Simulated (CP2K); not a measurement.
# BNH4 (SMILES BN), run twice

Wanted: the energy of BNH4, IPEA1-xTB.

The results are computed with CP2K 2026.2.

1 further run of the same task is left out (set aside as unsound or not needed).

## Step 1: Starting point

BNH4: 6 atoms, total charge 0, spin state singlet. As SMILES, `BN`. Geometry: relaxed at PBE0-D4/def2-TZVP.

Bond lengths: B1–N2 1.385 Å, B1–H3 1.197 Å, B1–H4 1.197 Å, N2–H5 1.006 Å, N2–H6 1.006 Å. Angles: B1–N2–H5 123.2°, B1–N2–H6 123.2°, N2–B1–H3 119.0°, N2–B1–H4 119.0°, H5–N2–H6 113.5°, H3–B1–H4 122.0°.

## Step 2: The input as first written

File mol.inp:

```
&GLOBAL
   PROJECT_NAME mol
   RUN_TYPE SCF
   PRINT_LEVEL MEDIUM
&END
&FORCE_EVAL
   METHOD Quickstep
   &DFT
      &QS
         METHOD XTB
         EPS_DEFAULT 1.0E-10
         &XTB
            GFN_TYPE TBLITE
            &TBLITE
               METHOD IPEA1
            &END
            CHECK_ATOMIC_CHARGES F
         &END
      &END
      &POISSON
         PERIODIC NONE
         POISSON_SOLVER ANALYTIC
      &END
      &SCF
         SCF_GUESS ATOMIC
         EPS_SCF 1.0E-07
         MAX_SCF 150
         ADDED_MOS 4
         &DIAGONALIZATION
            ALGORITHM STANDARD
         &END
         &MIXING
            METHOD DIRECT_P_MIXING
            ALPHA 0.4
         &END
      &END
      &PRINT
         &MOMENTS
            PERIODIC F
            REFERENCE COM
            MAX_MOMENT 1
         &END
         &MO ON
            ENERGIES T
            OCCUPATION_NUMBERS T
            NDIGITS 6
            &EACH
               QS_SCF 0
            &END
            ADD_LAST NUMERIC
         &END
         &HIRSHFELD OFF
         &END
      &END
   &END
   &SUBSYS
      &CELL
         ABC 13.3 14.7 13.9
         PERIODIC NONE
      &END
      &COORD
         B      6.561800     6.697550     6.965250
         N      6.836100     8.054550     7.001650
         H      6.915800     6.009150     7.878350
         H      5.978000     6.248450     6.021650
         H      6.568400     8.690850     6.270050
         H      7.322000     8.498550     7.762150
      &END
   &END
&END
```

The run is started by

```sh
OMP_NUM_THREADS=1 cp2k.psmp mol.inp > mol.out
```

Output:

```text
*******************************************************************************
 *   ___                                                                       *
 *  /   \                                                                      *
 * [ABORT]                                                                     *
 *  \___/                    invalid value for enumeration:SCF                 *
 *    |                                                                        *
 *  O/|                                                                        *
 * /| |                                                                        *
 * / \                                     input/input_enumeration_types.F:215 *
 *******************************************************************************

 ===== Routine Calling Stack =====

            4 val_create_parsing
            3 section_vals_parse
            2 section_vals_parse
            1 read_input
```

Wall time 0.81 s (1 thread of Intel Xeon 6975P-C (Granite Rapids), shared host); peak memory 0.16 GiB.

## Step 3: Reading the log

The program refused the input.

The log says `\___/                    invalid value for enumeration:SCF`. What is wrong: unknown run type.

## Step 4: Try two

File gas.inp:

```
&GLOBAL
  PROJECT_NAME gas
  RUN_TYPE ENERGY
  PRINT_LEVEL MEDIUM
&END

&FORCE_EVAL
  METHOD Quickstep
  &DFT
    CHARGE 0
    MULTIPLICITY 1
    &QS
      METHOD XTB
      EPS_DEFAULT 1.0E-10
      &XTB
        GFN_TYPE TBLITE
        &TBLITE
          METHOD IPEA1
        &END
        CHECK_ATOMIC_CHARGES F
      &END
    &END
    &POISSON
      PERIODIC NONE
      POISSON_SOLVER ANALYTIC
    &END
    &SCF
      SCF_GUESS ATOMIC
      EPS_SCF 1.0E-07
      MAX_SCF 150
      ADDED_MOS 4
      &DIAGONALIZATION
        ALGORITHM STANDARD
      &END
      &MIXING
        METHOD DIRECT_P_MIXING
        ALPHA 0.4
      &END
    &END
    &PRINT
      &MOMENTS
        PERIODIC F
        REFERENCE COM
        MAX_MOMENT 1
      &END
      &MO ON
        ENERGIES T
        OCCUPATION_NUMBERS T
        NDIGITS 6
        &EACH
          QS_SCF 0
        &END
        ADD_LAST NUMERIC
      &END
      &HIRSHFELD OFF
      &END
    &END
  &END
  ! structure
  &SUBSYS
    ! box in angstrom
    &CELL
      ABC [angstrom] 13.3 14.7 13.9
      PERIODIC NONE
    &END
    &COORD
      B      6.561800     6.697550     6.965250
      N      6.836100     8.054550     7.001650
      H      6.915800     6.009150     7.878350
      H      5.978000     6.248450     6.021650
      H      6.568400     8.690850     6.270050
      H      7.322000     8.498550     7.762150
    &END
  &END
&END
```

The run is started by

```sh
OMP_NUM_THREADS=1 cp2k.psmp gas.inp > gas.out
```

Output:

```text
CP2K| version string:                                       CP2K version 2026.2
[...]
 GLOBAL| Method name                                                        CP2K
[...]
 GLOBAL| Run type                                                         ENERGY
[...]
                             - Atoms:                                          6
[...]
                             - Spherical basis functions:                     18
[...]
 Number of electrons:                                                         12
[...]
  *** SCF run converged in    13 steps ***
[...]
  Fermi energy:                                                -0.28592210002625
[...]
 TB_DIPOLE| Moment [Debye]          0.42460820       2.10149458       0.05629459
 TB_DIPOLE| Derivative [a.u.]       0.00000000       0.00000000       0.00000000
[...]
 ENERGY| Total FORCE_EVAL ( QS ) energy [hartree]             -7.696063234043520
[...]
```

Wall time 0.91 s (1 thread of Intel Xeon 6975P-C (Granite Rapids), shared host); peak memory 0.19 GiB.

## Step 5: What came out

At IPEA1-xTB:

| quantity | value |
| --- | --- |
| total energy | -7.69606 Eh |
| dipole moment (from atomic charges alone) | 2.14 D |
| HOMO energy | -13.61 eV |
| LUMO energy | -6.87 eV |
| HOMO–LUMO gap | 6.75 eV |

The dipole comes from point charges on the atoms alone, without atomic dipoles, so it is partial.
